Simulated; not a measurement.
A run for the program: U-PBE/cc-pVTZ on CH2O (SMILES C=O), a point of a bond scan (R = 2.990 Å).

Input:
```yaml
crystal:
  periodic: [false, false, false]
  atoms:
    - {symbol: C, position_ang: [-0.51670579, 0.09829943, 0.00047919]}
    - {symbol: O, position_ang: [0.66103162, -0.12575634, -0.00061304]}
    - {symbol: H, position_ang: [-2.54912723, -2.09515422, 0.00114695]}
    - {symbol: H, position_ang: [-0.91856377, 1.13034498, 0.00130264]}
basis:
  gaussian:
    orbitals: cc-pVTZ
hamiltonian:
  xc: {name: PBE}
magnetization: {spin_polarized: true, initial_magnetization: 0}
```

The log:

```
WARN dft: RAYON_NUM_THREADS=1 ignored (pool sized by the plan → 1); use --threads N
Functional definition: PBE
integrals: 0.01 GiB planned
451 factors; their error is unknown
mean field: 0.19 GiB planned
mean field evaluation 1: about -3099.0855 eV, gradient 3.9e1 eV
mean field evaluation 2: about -3058.7899 eV, gradient 9.6e1 eV
mean field evaluation 4: about -3098.5099 eV, gradient 2.4e1 eV
mean field evaluation 8: about -3108.9354 eV, gradient 1.3e-1 eV
mean field evaluation 16: about -3109.4984 eV, gradient 1.4e-1 eV
mean field evaluation 32: about -3109.4975 eV, gradient 2.8e-3 eV
mean field -3109.49747248 eV, -114.2719244204 hartree, gradient 8.7e-5 eV, S^2 0.909954; 3 other end points of the search recorded, 0 dependent functions left out
reference -3109.49750275 eV, -114.2719255329 hartree; 8, 8 occupied and 80, 80 virtual orbitals, 451 factors
Total energy: -3109.49750275 eV, -114.2719255329 hartree
```

The run converged. Its determinant has ⟨S²⟩ = 0.91, a mixture of spin states.

Cost: about 2.2 core-seconds (a rough figure).
